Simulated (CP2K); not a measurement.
# CH3NO (formamide) at PM6

What is the energy change on altering one bond length of CH3NO (formamide) at PM6? 

The calculation is run with CP2K 2026.2.

3 further runs of the same task are left out: 3 that didn't finish.

### 1 The system as given

CH3NO has 6 atoms, charge 0, and is taken as a singlet. SMILES: `NC=O`. The coordinates come from a PBE0-D4/def2-TZVP relaxation. This is one conformer, not always the lowest.

Bond lengths: N1–C2 1.351 Å, C2–O3 1.206 Å, N1–H4 1.006 Å, N1–H5 1.003 Å, C2–H6 1.107 Å. Angles: N1–C2–O3 125.0°, N1–C2–H6 112.3°, O3–C2–H6 122.7°, C2–N1–H4 119.3°, C2–N1–H5 121.3°, H4–N1–H5 119.4°.

### 2 A single-point energy at PM6

mol.inp reads:

```
&GLOBAL
   PROJECT_NAME mol
   RUN_TYPE ENERGY
   PRINT_LEVEL MEDIUM
&END
&FORCE_EVAL
   METHOD QS
   &DFT
      &QS
         METHOD PM6
         EPS_DEFAULT 1.0E-10
         &SE
            &COULOMB
               CUTOFF [angstrom] 50
               RC_RANGE [angstrom] 0
            &END
            &EXCHANGE
               CUTOFF [angstrom] 50
               RC_RANGE [angstrom] 0
            &END
         &END
      &END
      &POISSON
         PERIODIC NONE
         POISSON_SOLVER ANALYTIC
      &END
      &SCF
         SCF_GUESS ATOMIC
         EPS_SCF 1.0E-06
         MAX_SCF 80
         ADDED_MOS 8
         &DIAGONALIZATION
            ALGORITHM STANDARD
         &END
         &MIXING
            METHOD DIRECT_P_MIXING
            ALPHA 0.4
         &END
      &END
      &PRINT
         &MOMENTS
            PERIODIC F
            REFERENCE COM
            MAX_MOMENT 1
         &END
         &MO ON
            ENERGIES T
            OCCUPATION_NUMBERS T
            NDIGITS 6
            &EACH
               QS_SCF 0
            &END
            ADD_LAST NUMERIC
         &END
         &HIRSHFELD OFF
         &END
      &END
   &END
   &SUBSYS
      &CELL
         ABC 18.3 18.4 17.3
         PERIODIC NONE
      &END
      &COORD
         N      0.135720    -0.591040    -0.333010
         C     -0.134250     0.561630     0.317700
         O     -1.227890     0.902670     0.694540
         H     -0.614220    -1.231790    -0.531520
         H      1.068760    -0.819560    -0.622490
         H      0.771890     1.178090     0.474790
      &END
      &TOPOLOGY
         &CENTER_COORDINATES
         &END
      &END
   &END
&END
```

Command:

```bash
OMP_NUM_THREADS=1 cp2k.psmp mol.inp > mol.out
```

Output:

```text
CP2K| version string:                                       CP2K version 2026.2
[...]
 GLOBAL| Method name                                                        CP2K
[...]
 GLOBAL| Run type                                                         ENERGY
[...]
 *** WARNING in qs_environment.F:2210 :: More added MOs requested than     ***
 *** available. The full set of unoccupied MOs will be used. Use           ***
 *** 'ADDED_MOS -1' to always use all available MOs and to get rid of this ***
[...]
                             - Atoms:                                          6
[...]
                             - Spherical basis functions:                     15
[...]
 Number of electrons:                                                         18
[...]
     1 P_Mix/Diag. 0.40E+00    0.0     0.70712437       -18.6986710702 -1.87E+01
[...]
    16 DIIS/Diag.  0.12E-06    0.0     0.00000018       -23.3122124674 -1.23E-11
  *** SCF run converged in    16 steps ***
  Core-core repulsion energy [eV]:                            905.27330924833780
  Core Hamiltonian energy [eV]:                             -1050.12534936489646
  Two-electron integral energy [eV]:                         -979.01104375689374
  Electronic energy [eV]:                                   -1539.63087124334356
  Total energy [eV]:                                         -634.35756199500554
  Atomic reference energy [eV]:                               632.69254269713520
  Heat of formation [kcal/mol]:                               -38.39626020170281
[...]
 SE_DIPOLE| Moment [Debye]         -3.31185714       1.92370776       1.60838064
 SE_DIPOLE| Derivative [a.u.]       0.00000000       0.00000000       0.00000000
 ENERGY| Total FORCE_EVAL ( QS ) energy [hartree]            -23.312212467362766
[...]
```

Wall time 0.22 s (1 thread of Arm Neoverse V2, shared host).

### 3 The distorted shape

job.inp reads:

```
&GLOBAL
   PROJECT_NAME job
   RUN_TYPE ENERGY
   PRINT_LEVEL MEDIUM
&END GLOBAL

&FORCE_EVAL
   METHOD QUICKSTEP
   &DFT
      &QS
         METHOD PM6
         EPS_DEFAULT 1.0E-10
         &SE
            &COULOMB
               CUTOFF [angstrom] 50
               RC_RANGE [angstrom] 0
            &END COULOMB
            &EXCHANGE
               CUTOFF [angstrom] 50
               RC_RANGE [angstrom] 0
            &END EXCHANGE
         &END SE
      &END QS
      &POISSON
         PERIODIC NONE
         POISSON_SOLVER ANALYTIC
      &END POISSON
      &SCF
         SCF_GUESS ATOMIC
         EPS_SCF 1.0E-06
         MAX_SCF 80
         ADDED_MOS 8
         &DIAGONALIZATION
            ALGORITHM STANDARD
         &END DIAGONALIZATION
         &MIXING
            METHOD DIRECT_P_MIXING
            ALPHA 0.4
         &END MIXING
      &END SCF
      &PRINT
         &MOMENTS
            PERIODIC F
            REFERENCE COM
            MAX_MOMENT 1
         &END MOMENTS
         &MO ON
            ENERGIES T
            OCCUPATION_NUMBERS T
            NDIGITS 6
            &EACH
               QS_SCF 0
            &END EACH
            ADD_LAST NUMERIC
         &END MO
         &HIRSHFELD OFF
         &END HIRSHFELD
      &END PRINT
   &END DFT
   &SUBSYS
      # box in angstrom
      &CELL
         ABC 18.6 19.2 17.5
         PERIODIC NONE
      &END CELL
      &COORD
         N      1.035668     0.177877    -0.094793
         C      0.765698     1.330547     0.555917
         O     -0.327942     1.671587     0.932757
         H     -0.614220    -1.231790    -0.531520
         H      1.968708    -0.050643    -0.384273
         H      1.671838     1.947007     0.713007
      &END COORD
      &TOPOLOGY
         &CENTER_COORDINATES
         &END CENTER_COORDINATES
      &END TOPOLOGY
   &END SUBSYS
&END FORCE_EVAL
```

Command:

```bash
OMP_NUM_THREADS=1 cp2k.psmp -i job.inp > job.out 2>&1
```

Output:

```text
CP2K| version string:                                       CP2K version 2026.2
[...]
 GLOBAL| Method name                                                        CP2K
[...]
 GLOBAL| Run type                                                         ENERGY
[...]
 *** WARNING in qs_environment.F:2210 :: More added MOs requested than     ***
 *** available. The full set of unoccupied MOs will be used. Use           ***
 *** 'ADDED_MOS -1' to always use all available MOs and to get rid of this ***
[...]
                             - Atoms:                                          6
[...]
                             - Spherical basis functions:                     15
[...]
 Number of electrons:                                                         18
[...]
     1 P_Mix/Diag. 0.40E+00    0.0     0.92079463       -18.9423043444 -1.89E+01
[...]
    17 DIIS/Diag.  0.70E-07    0.0     0.00000014       -23.0973650284 -8.20E-12
  *** SCF run converged in    17 steps ***
  Core-core repulsion energy [eV]:                            861.83741733702300
  Core Hamiltonian energy [eV]:                             -1048.87207331660125
  Two-electron integral energy [eV]:                         -882.95321976623836
  Electronic energy [eV]:                                   -1490.34868319972043
  Total energy [eV]:                                         -628.51126586269731
  Atomic reference energy [eV]:                               632.69254269713520
  Heat of formation [kcal/mol]:                                96.42254207850659
[...]
 SE_DIPOLE| Moment [Debye]         -0.92589420       4.42814893       2.48324987
 SE_DIPOLE| Derivative [a.u.]       0.00000000       0.00000000       0.00000000
 ENERGY| Total FORCE_EVAL ( QS ) energy [hartree]            -23.097365028396531
[...]
```

It took 0.2 s on 1 thread of Arm Neoverse V2, shared host.

### 4 Summary of results

Level: PM6.

| quantity | value |
| --- | --- |
| first shape: total energy | -23.31221 Eh |
| first shape: dipole moment | 4.15 D |
| first shape: HOMO energy | -10.62 eV |
| first shape: LUMO energy | 0.99 eV |
| first shape: HOMO–LUMO gap | 11.61 eV |
| first shape: heat of formation | -38.4 kcal/mol |
| distorted shape: total energy | -23.09737 Eh |
| distorted shape: dipole moment | 5.16 D |
| distorted shape: HOMO energy | -9.34 eV |
| distorted shape: LUMO energy | -2.44 eV |
| distorted shape: HOMO–LUMO gap | 6.91 eV |
| distorted shape: heat of formation | 96.4 kcal/mol |
| energy change with the N1–H4 bond stretched from 1.006 to 2.214 Å | 5.846 eV |

In words: One bond (distorted shape) is far stretched, which a spin-restricted single reference describes badly. With the N1–H4 bond stretched from 1.006 to 2.214 Å the energy rises by 5.85 eV (135 kcal/mol). The first shape isn't relaxed at this level, so the change isn't measured from a minimum. A restricted reference can't describe the breaking bond well at this length.
